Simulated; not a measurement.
C5H12S (`CCCCSC`) from Hartree–Fock to CCSD(T)

```csv
atom,x (Å),y (Å),z (Å)
C1,1.113,-2.337,-0.283
C2,0.399,-1.288,0.551
C3,0.772,0.130,0.154
C4,0.054,1.206,0.953
S5,-1.739,1.270,0.746
C6,-1.849,1.878,-0.941
H7,0.865,-2.232,-1.343
H8,2.199,-2.249,-0.190
H9,0.835,-3.348,0.022
H10,-0.684,-1.410,0.460
H11,0.635,-1.435,1.612
H12,1.852,0.274,0.286
H13,0.581,0.275,-0.915
H14,0.201,1.042,2.025
H15,0.458,2.196,0.724
H16,-2.908,2.035,-1.151
H17,-1.457,1.161,-1.663
H18,-1.327,2.832,-1.047
```

The species carries charge 0 and has multiplicity 1. Geometry: relaxed with PBE0-D4/def2-TZVP. It is one conformer, not always the lowest. Frozen core, restricted reference. CBS rows extrapolate triple and quadruple zeta; past MP2 they add the triple-zeta difference.

```json
{"basis": "def2-SVP", "HF (Eh)": "-593.58962", "MP2 corr.": "-0.85876", "CCSD corr.": "-0.94208", "(T)": "-0.02838", "CCSD(T) total": "-594.56008"}
{"basis": "def2-TZVPP", "HF (Eh)": "-593.94348", "MP2 corr.": "-1.06303", "CCSD corr.": "-1.13520", "(T)": "-0.04665", "CCSD(T) total": "-595.12533"}
{"basis": "def2-QZVPP", "HF (Eh)": "-593.96422", "MP2 corr.": "-1.13396", "CCSD corr.": "–", "(T)": "–", "CCSD(T) total": "–"}
{"basis": "CBS(def2)", "HF (Eh)": "-593.96708", "MP2 corr.": "-1.18650", "CCSD corr.": "-1.25867", "(T)": "as TZ", "CCSD(T) total": "-595.27240"}
```

Wall times of runs on this molecule (18 atoms): CCSD(T)/def2-SVP single point, 2.6 s; PBE0-D4/def2-TZVPP single point, 2.9 s; MP2/def2-QZVPP single point, 4.8 s; PBE0-D4/def2-TZVP relaxation, 18 s. They ran on one NVIDIA H100 GPU, with 2 threads of AMD EPYC 7R13. The hosts and some GPUs were shared with other jobs. The program was a development build.
